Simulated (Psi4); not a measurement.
**B3LYP/aug-cc-pVTZ run of CN− (cyanide)**

What is the vertical ionisation energy of CN− (cyanide) at B3LYP/aug-cc-pVTZ? 

The results are computed with Psi4 1.11.

1 further run of the same task is left out (it didn't finish).

### Step 1. The structure to begin with

CN−: 2 atoms, total charge -1, spin state singlet. SMILES: `[C-]#N`. The shape is that of a PBE0-D4/def2-TZVPD optimisation.

Bond lengths: C1–N2 1.170 Å.

### Step 2. The energy at B3LYP/aug-cc-pVTZ

cn.inp reads:

```
memory 1.6 GB

molecule {
  -1 1
  C
  N 1 r2

  r2 = 1.169701
  symmetry c1
}

set {
  basis                aug-cc-pVTZ
  puream               true
  e_convergence        1e-09
  d_convergence        1e-08
  scf_type             pk
  dft_radial_points    99
  dft_spherical_points 590
}

energy_value, wavefunction = energy("b3lyp", return_wfn=True)
oeprop(wavefunction, "MAYER_INDICES", "MULLIKEN_CHARGES", "DIPOLE", title="B3LYP")
```

Started as:

```sh
$ psi4 cn.inp cn.out -n 1
```

cn.out:

```text
[...]
  Running in c1 symmetry.
[...]
  Nuclear repulsion =   19.000960799503464
[...]
  Multiplicity = 1
[...]
  Nalpha       = 7
  Nbeta        = 7
[...]
    Number of basis functions: 92
[...]
   @RKS iter   1:   -92.61798456135112   -4.57914e-01   8.07796e-03 DIIS/ADIIS
[...]
   @RKS iter  10:   -92.89555104141996   -5.30065e-12   2.73500e-09 DIIS
[...]
    Orbital Energies [Eh]
    ---------------------
    Doubly Occupied:
       1A    -14.044339     2A     -9.916786     3A     -0.627109
       4A     -0.159688     5A     -0.077918     6A     -0.077918
       7A     -0.046137
[...]
  @RKS Final Energy:   -92.89555104141996
   => Energetics <=
    Nuclear Repulsion Energy =             19.0009607995034635
    One-Electron Energy =                -166.6524169734161660
    Two-Electron Energy =                  64.8116591626421155
    DFT Exchange-Correlation Energy =     -10.0557540301493837
    Empirical Dispersion Energy =           0.0000000000000000
    VV10 Nonlocal Energy =                  0.0000000000000000
    Total Energy =                        -92.8955510414199637
[...]
 Multipole Moments:
 ------------------------------------------------------------------------------------
     Multipole            Electronic (a.u.)      Nuclear  (a.u.)        Total (a.u.)
 ------------------------------------------------------------------------------------
 L = 1.  Multiply by 2.5417464519 to convert [e a0] to [Debye]
 Dipole X            :         -0.0000000            0.0000000           -0.0000000
 Dipole Y            :         -0.0000000            0.0000000           -0.0000000
 Dipole Z            :          0.2435868           -0.0015679            0.2420189
 Magnitude           :                                                    0.2420189
[...]
  Mulliken Charges: (a.u.)
   Center  Symbol    Alpha    Beta     Spin     Total
       1     C     3.39126  3.39126  0.00000 -0.78252
       2     N     3.60874  3.60874  0.00000 -0.21748
   Total alpha =  7.00000, Total beta =  7.00000, Total charge = -1.00000
  Mayer Bond Indices:
[...]
```

Run time: 6 s. Hardware: 1 thread of Intel Xeon Platinum 8488C (Sapphire Rapids), shared host; peak memory 0.67 GiB.

### Step 3. Doublet neutral CN: energy and gradient at UB3LYP/aug-cc-pVTZ

cn.inp reads:

```
memory 1.6 GB

molecule {
  0 2
  C
  N 1 R2

  R2 = 1.169701
  units angstrom
  symmetry c1
}

set {
  reference            uks
  puream               true
  e_convergence        1e-09
  d_convergence        1e-08
  scf_type             pk
  dft_radial_points    99
  dft_spherical_points 590
  maxiter              200
}

e, wfn = gradient("b3lyp/aug-cc-pVTZ", return_wfn=True)
oeprop(wfn, "LOWDIN_CHARGES", "QUADRUPOLE", "WIBERG_LOWDIN_INDICES", title="B3LYP")
```

Started as:

```sh
$ psi4 -i cn.inp -o cn.out -n 1
```

cn.out:

```text
[...]
  Running in c1 symmetry.
[...]
  Nuclear repulsion =   19.000960799503464
[...]
  Multiplicity = 2
[...]
  Nalpha       = 7
  Nbeta        = 6
[...]
    Number of basis functions: 92
[...]
   @UKS iter   1:   -92.56479287077322   -4.04722e-01   7.24651e-03 DIIS/ADIIS
[...]
   @UKS iter  13:   -92.74680762820759   -6.53699e-13   2.17946e-10 DIIS
[...]
   @S^2 Observed:                7.583176470E-01
[...]
    Orbital Energies [Eh]
    ---------------------
    Alpha Occupied:
       1A    -14.392995     2A    -10.300209     3A     -0.966612
       4A     -0.507999     5A     -0.414931     6A     -0.396344
       7A     -0.396344
    Alpha Virtual:
       8A     -0.027653     9A     -0.027653    10A      0.022570
      11A      0.037516    12A      0.050335    13A      0.050335
      14A      0.102603    15A      0.120945    16A      0.120945
      17A      0.182385    18A      0.205693    19A      0.205693
      20A      0.273271    21A      0.306424    22A      0.306424
      23A      0.359443    24A      0.359443    25A      0.379636
[...]
  @UKS Final Energy:   -92.74680762820759
   => Energetics <=
    Nuclear Repulsion Energy =             19.0009607995034635
    One-Electron Energy =                -162.2086957908868783
    Two-Electron Energy =                  60.2888483583770523
    DFT Exchange-Correlation Energy =      -9.8279209952012536
    Empirical Dispersion Energy =           0.0000000000000000
    VV10 Nonlocal Energy =                  0.0000000000000000
    Total Energy =                        -92.7468076282076055
[...]
  -Total Gradient:
     Atom            X                  Y                   Z
    ------   -----------------  -----------------  -----------------
       1       -0.000000000000    -0.000000000000    -0.015409625160
       2       -0.000000000000     0.000000000000     0.015410401489
[...]
 Multipole Moments:
 ------------------------------------------------------------------------------------
     Multipole            Electronic (a.u.)      Nuclear  (a.u.)        Total (a.u.)
 ------------------------------------------------------------------------------------
 L = 1.  Multiply by 2.5417464519 to convert [e a0] to [Debye]
 Dipole X            :         -0.0000000            0.0000000           -0.0000000
 Dipole Y            :          0.0000000            0.0000000            0.0000000
 Dipole Z            :         -0.5361227           -0.0015679           -0.5376905
 Magnitude           :                                                    0.5376905
 L = 2.  Multiply by 1.3450342976 to convert [e a0^2] to [Debye ang]
 Quadrupole XX       :         -8.2387418            0.0000000           -8.2387418
 Quadrupole XY       :         -0.0000000            0.0000000           -0.0000000
[...]
```

Run time: 14 s. Hardware: 1 thread of Intel Xeon Platinum 8488C (Sapphire Rapids), shared host; peak memory 0.67 GiB.

### Step 4. Outcome

Level: B3LYP/aug-cc-pVTZ.

| quantity | value |
| --- | --- |
| singlet CN−: total energy | -92.89555 Eh |
| singlet CN−: HOMO energy | -1.26 eV |
| singlet CN−: LUMO energy | 4.63 eV |
| singlet CN−: HOMO–LUMO gap (to an unbound level, set by the basis) | 5.89 eV |
| doublet neutral CN: total energy | -92.74681 Eh |
| doublet neutral CN: dipole moment | 1.37 D |
| doublet neutral CN: HOMO energy (highest over α and β) | -10.55 eV |
| doublet neutral CN: LUMO energy (lowest over α and β) | -6.99 eV |
| doublet neutral CN: ⟨S²⟩ | 0.758 |
| doublet neutral CN: largest force on an atom | 0.792 eV/Å |
| vertical detachment energy (to the doublet neutral) | 4.048 eV |

Removing an electron at fixed nuclei costs 4.05 eV (391 kJ/mol). The negative HOMO energy of the first species, 1.26 eV, lies 2.79 eV below that difference.
